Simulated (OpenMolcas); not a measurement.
**quartet AlO: a chain of runs**

Aim: the energy (UHF/STO-3G), then the energy (CASSCF(3,3)/STO-3G), then a single-point energy (CASPT2(3,3)/STO-3G), then a single-point energy (NEVPT2(3,3)/STO-3G), then the energy (MRCI(3,3)/STO-3G) of quartet AlO. 

Program for the calculation: OpenMolcas 26.06.

### Step 1. The system as given

AlO: 2 atoms, total charge 0, spin state quartet. As SMILES of the parent species, `[O]=[Al]`. The shape comes from GFN2-xTB, which is rough for such elements, and wasn't checked as a minimum. That shape belongs to the parent species and isn't relaxed for this state.

Bond lengths: O1–Al2 1.570 Å.

### Step 2. A single-point energy at UHF/STO-3G (run 1)

The input, step1.inp:

```
>>> EXPORT MOLCAS_PRINT=2

&GATEWAY
  BASLIB
  $CurrDir
  BASISSET
  O.STO-3G....
  O1 0.000000 0.000000 0.000000 angstrom
  End of Basis
  BASISSET
  Al.STO-3G....
  Al2 0.000000 0.000000 1.570050 angstrom
  End of Basis

&SEWARD

&SCF
  UHF
  SPIN
  4
  SCRAMBLE
  0.25
  PRORBITALS
  1 1
```

The basis set STO-3G is read from a file made from the Basis Set Exchange's data (not shown).

Run with:

```console
$ export MOLCAS_MEM=1860
$ pymolcas step1.inp > step1.log
```

The log of the run:

```text
--- Start Module: gateway ---
[...]
--- Stop Module: gateway /rc=_RC_ALL_IS_WELL_ ---
--- Start Module: seward ---
[...]
      Basis functions           14
--- Stop Module: seward /rc=_RC_ALL_IS_WELL_ ---
--- Start Module: scf ---
[...]
       Convergence after  21 Iterations
[...]
::    Total SCF energy                               -312.6413107754
[...]
      Total spin, S                                     1.5010859499
[...]
      Total electronic charge=   21.000000
      Total            charge=   -0.000000
[...]
      Dipole Moment (debye):
      Origin of the operator (angstrom)=    0.0000    0.0000    0.9857
                   X=  2.6621E-08               Y= -5.6388E-07               Z=  2.4339E+00           Total=  2.4339E+00
      Quadrupole Moment (debye*angstrom):
[...]
--- Stop Module: scf /rc=_RC_ALL_IS_WELL_ ---
[...]
```

Wall time 2 s (1 thread of Arm Neoverse V1, shared host); peak memory 0.37 GiB.

### Step 3. The energy at CASSCF(3,3)/STO-3G (run 2)

The input, step2.inp:

```
&GATEWAY
 BASLIB=$CurrDir
 BASISSET
 O.STO-3G....
 O1 0.000000 0.000000 0.000000 angstrom
 End of Basis
 BASISSET
 Al.STO-3G....
 Al2 0.000000 0.000000 1.570050 angstrom
 End of Basis

&SEWARD

&RASSCF
 FILEORB=$CurrDir/step1.UnaOrb
 SPIN=4
 NACTEL=3 0 0
 INACTIVE=9
 RAS2=3
 ORBLISTING=Nothing
 ORBAPPEAR=Compact
```

The basis set STO-3G is read from a file made from the Basis Set Exchange's data (not shown).

Run with:

```console
$ export MOLCAS_MEM=1860
$ pymolcas step2.inp > step2.log
```

The log of the run:

```text
--- Start Module: gateway ---
[...]
--- Stop Module: gateway /rc=_RC_ALL_IS_WELL_ ---
--- Start Module: seward ---
[...]
      Basis functions           14
--- Stop Module: seward /rc=_RC_ALL_IS_WELL_ ---
--- Start Module: rasscf ---
[...]
      Number of active orbitals                  3
[...]
      Spin quantum number                      1.5
[...]
      Active orbitals                            3
[...]
      Number of CSFs                             1
[...]
      Number of root(s) required                 1
[...]
      Convergence after 10 iterations
[...]
      printout of CI-coefficients larger than  0.05 for root  1
      energy=    -312.639824
      conf/sym  111     Coeff  Weight
             1  uuu   1.00000 1.00000
      Natural orbitals and occupation numbers for root  1
      sym 1:   1.000000   1.000000   1.000000
      ************************************************************************************************************************
      *                                                    Final results                                                     *
[...]
::    RASSCF root number  1 Total energy:   -312.63982400
[...]
      Total electronic charge=   21.000000
      Total            charge=   -0.000000
[...]
      Dipole Moment (debye):
      Origin of the operator (angstrom)=    0.0000    0.0000    0.9857
                   X= -3.8917E-09               Y=  1.1367E-08               Z=  2.4690E+00           Total=  2.4690E+00
      Quadrupole Moment (debye*angstrom):
[...]
--- Stop Module: rasscf /rc=_RC_ALL_IS_WELL_ ---
[...]
```

Wall time 1.9 s (1 thread of Arm Neoverse V1, shared host); peak memory 0.37 GiB.

### Step 4. The energy at CASPT2(3,3)/STO-3G (run 3)

The input, step3.input:

```
* AlO CASPT2
>>> EXPORT MOLCAS_PRINT=2

&GATEWAY
 BasLib = $CurrDir
 BasisSet
 O.STO-3G....
 O1 0.000000 0.000000 0.000000 angstrom
 End of Basis
 BasisSet
 Al.STO-3G....
 Al2 0.000000 0.000000 1.570050 angstrom
 End of Basis

&SEWARD

&RASSCF
 FileOrb = $CurrDir/step2.RasOrb
 Spin = 4
 Nactel = 3 0 0
 Inactive = 9
 Ras2 = 3
 OrbListing = Nothing
 OrbAppear = Compact

&CASPT2
 Imaginary = 0.1
 Frozen = 6
```

The basis set STO-3G is read from a file made from the Basis Set Exchange's data (not shown).

Run with:

```console
$ export MOLCAS_MEM=1860
$ pymolcas step3.input > step3.log
```

The log of the run:

```text
--- Start Module: gateway ---
[...]
--- Stop Module: gateway /rc=_RC_ALL_IS_WELL_ ---
[...]
      Basis functions           14
[...]
--- Start Module: rasscf ---
[...]
      Number of active orbitals                  3
[...]
      Spin quantum number                      1.5
[...]
      Active orbitals                            3
[...]
      Number of CSFs                             1
[...]
      Number of root(s) required                 1
[...]
      Convergence after  4 iterations
[...]
      printout of CI-coefficients larger than  0.05 for root  1
      energy=    -312.639824
      conf/sym  111     Coeff  Weight
             1  uuu   1.00000 1.00000
      Natural orbitals and occupation numbers for root  1
      sym 1:   1.000000   1.000000   1.000000
      ************************************************************************************************************************
      *                                                    Final results                                                     *
[...]
::    RASSCF root number  1 Total energy:   -312.63982400
[...]
      Total electronic charge=   21.000000
      Total            charge=   -0.000000
[...]
      Dipole Moment (debye):
      Origin of the operator (angstrom)=    0.0000    0.0000    0.9857
                   X= -1.8812E-09               Y=  4.8657E-09               Z=  2.4690E+00           Total=  2.4690E+00
      Quadrupole Moment (debye*angstrom):
[...]
--- Stop Module: rasscf /rc=_RC_ALL_IS_WELL_ ---
--- Start Module: caspt2 ---
[...]
 ###    WARNING: User changed nr of frozen orbitals.                         ###
 ###############################################################################
[...]
      E2 (Variational):          -0.0228874657
      Total energy:            -312.6627114661
[...]
      Reference weight:           0.98711
[...]
::    CASPT2 Root  1     Total energy:   -312.66271147
[...]
--- Stop Module: caspt2 /rc=_RC_ALL_IS_WELL_ ---
[...]
```

Wall time 1.8 s (1 thread of Arm Neoverse V1, shared host); peak memory 0.37 GiB.

### Step 5. A single-point energy at NEVPT2(3,3)/STO-3G (run 4)

The input, step4.inp:

```
* AlO NEVPT2

&GATEWAY
  BASLIB=$CurrDir
  BASISSET
  O.STO-3G....
  O1 0.000000 0.000000 0.000000 angstrom
  End of Basis
  BASISSET
  Al.STO-3G....
  Al2 0.000000 0.000000 1.570050 angstrom
  End of Basis

&SEWARD

&RASSCF
  FILEORB=$CurrDir/step2.RasOrb
  SPIN=4
  NACTEL=3 0 0
  INACTIVE=9
  RAS2=3
  ORBLISTING=Nothing
  ORBAPPEAR=Compact

&CASPT2
  SC-NEVPT2
  FROZEN=6
```

The basis set STO-3G is read from a file made from the Basis Set Exchange's data (not shown).

Run with:

```console
$ export MOLCAS_MEM=1860
$ pymolcas step4.inp > step4.log
```

The log of the run:

```text
--- Start Module: gateway ---

                                              &GATEWAY

                       available to each process: 1.9 GB of memory, 1 thread

 Basis Set     1 Label: O.STO-3G....
 Basis set is read from library:.
 basistype.tbl is not found

 Basis Set     2 Label: AL.STO-3G....
 Basis set is read from library:.
 basistype.tbl is not found

++    Symmetry information:
      ---------------------

                    Character Table for C1

                             E
                    a        1  x, y, xy, Rz, z, xz, Ry, yz, Rx, I
--

++    Basis set information:
      ----------------------

      Basis set label: O.STO-3G.........

      Electronic valence basis set:
      ------------------
      Associated Effective Charge   8.000000 au
      Associated Actual Charge      8.000000 au
      Nuclear Model: Point charge

      Shell  nPrim  nBasis  Cartesian Spherical Contaminant
         s       6       2        X
         p       3       1        X

      Basis set label: AL.STO-3G.........

[... 72 lines left out ...]
      Nuclear repulsion energy =   35.05266068
[... 76 lines left out ...]
      Convergence after  4 iterations
[... 10 lines left out ...]
      printout of CI-coefficients larger than  0.05 for root  1
[... 1 line left out ...]
      conf/sym  111     Coeff  Weight
[... 6 lines left out ...]
      *                                                    Final results                                                     *
[... 6 lines left out ...]
      RASSCF energy for state  1                   -312.63982400
[... 12 lines left out ...]
::    RASSCF root number  1 Total energy:   -312.63982400
[... 29 lines left out ...]
      Dipole Moment (debye):
[... 28 lines left out ...]
      Spin density orbitals for root   1 are written to the SPDORB.1 file
[... 56 lines left out ...]
      Imaginary shift                            0.00
[... 11 lines left out ...]
++ NEVPT2 computation for group   1

********************************************************************************
 Multi-State initialization phase begins for group   1
--------------------------------------------------------------------------------
********************************************************************************
 Compute H0 matrices for state    1
--------------------------------------------------------------------------------
--------------------------------------------------------------------------------
 H0 matrices have been computed.

********************************************************************************
  NEVPT2 EQUATION SOLUTION
--------------------------------------------------------------------------------
 ###############################################################################
 ###    Location: AixRd                                                      ###
 ###    File: LUCIEX                                                         ###
 ###    Premature abort while reading buffer from disk                       ###
 ###    End of file reached                                                  ###
 ###############################################################################

--- Stop Module: caspt2 /rc=-6 ---

.########################.
.# Non-zero return code #.
.########################.

    Timing: Wall=1.54 User=1.12 System=0.34
```

Wall time 1.8 s (1 thread of Arm Neoverse V1, shared host); peak memory 0.37 GiB.

The program stopped with an error.

### Step 6. The energy at MRCI(3,3)/STO-3G (run 5)

The input, step5.input:

```
&GATEWAY
 BasLib=$CurrDir
 BasisSet
 O.STO-3G....
 O1 0.000000 0.000000 0.000000 angstrom
 End of Basis
 BasisSet
 Al.STO-3G....
 Al2 0.000000 0.000000 1.570050 angstrom
 End of Basis

&SEWARD

&RASSCF
 FileOrb=$CurrDir/step2.RasOrb
 Spin=4
 Nactel=3 0 0
 Inactive=9
 Ras2=3
 OrbListing=Nothing
 OrbAppear=Compact

&MOTRA
 LumOrb
 Frozen=6

&GUGA
 Electrons=9
 Spin=4
 Inactive=3
 Active=3
 CIAll=1

&MRCI
 SDCI
```

The basis set STO-3G is read from a file made from the Basis Set Exchange's data (not shown).

Run with:

```console
$ export MOLCAS_MEM=1860
$ pymolcas step5.input > step5.log
```

The log of the run:

```text
--- Start Module: gateway ---
[...]
--- Stop Module: gateway /rc=_RC_ALL_IS_WELL_ ---
[...]
      Basis functions           14
[...]
      Number of active orbitals                  3
[...]
      Spin quantum number                      1.5
[...]
      Active orbitals                            3
[...]
      Number of CSFs                             1
[...]
      Number of root(s) required                 1
[...]
      Convergence after  4 iterations
[...]
      printout of CI-coefficients larger than  0.05 for root  1
      energy=    -312.639824
      conf/sym  111     Coeff  Weight
             1  uuu   1.00000 1.00000
      Natural orbitals and occupation numbers for root  1
      sym 1:   1.000000   1.000000   1.000000
      ************************************************************************************************************************
      *                                                    Final results                                                     *
[...]
::    RASSCF root number  1 Total energy:   -312.63982400
[...]
      Dipole Moment (debye):
      Origin of the operator (angstrom)=    0.0000    0.0000    0.9857
                   X= -1.8812E-09               Y=  4.8657E-09               Z=  2.4690E+00           Total=  2.4690E+00
      Quadrupole Moment (debye*angstrom):
[...]
      *** WARNING: Default frozen orbitals is overwritten by user input.
      *** Default values:   3
[...]
--- Start Module: guga ---
[...]
--- Stop Module: guga /rc=_RC_ALL_IS_WELL_ ---
--- Start Module: mrci ---
[...]
       (But an ACPF correction will be computed)
       USE THE DEFAULT ACPF G-VALUE GFAC=  0.22222222222222221
[...]
                      CI ENERGY:  -312.67636642
[...]
                ACPF CORRECTION:    -0.00583761
[...]
      Total electronic charge=   21.000000
      Total            charge=   -0.000000
[...]
     ACPF CORRECTION:     -0.00583761
[...]
  CI State   1     Total energy:   -312.67636642     QDav:     -0.00786445     QACPF:     -0.00583761
[...]
--- Stop Module: mrci /rc=_RC_ALL_IS_WELL_ ---
[...]
```

It took 2 s on 1 thread of Arm Neoverse V1, shared host; peak memory 0.37 GiB.

### Step 7. Results

```
                                                 quantity                value
                          run 1, UHF/STO-3G: total energy        -312.64131 Eh
                         run 1, UHF/STO-3G: dipole moment               2.43 D
    run 1, UHF/STO-3G: HOMO energy (highest over α and β)             -0.24 eV
     run 1, UHF/STO-3G: LUMO energy (lowest over α and β)              7.17 eV
                                  run 1, UHF/STO-3G: ⟨S²⟩                3.754
                  run 2, CASSCF(3,3)/STO-3G: total energy        -312.63982 Eh
run 2, CASSCF(3,3)/STO-3G: dipole moment (CASSCF density)               2.47 D
                  run 3, CASPT2(3,3)/STO-3G: total energy        -312.66271 Eh
run 3, CASPT2(3,3)/STO-3G: dipole moment (CASSCF density)               2.47 D
                    run 5, MRCI(3,3)/STO-3G: total energy        -312.67637 Eh
  run 5, MRCI(3,3)/STO-3G: dipole moment (CASSCF density)               2.47 D
                                run 4, NEVPT2(3,3)/STO-3G  no result (crashed)
```

**Reading.** 1 of the 5 runs gave no usable result.
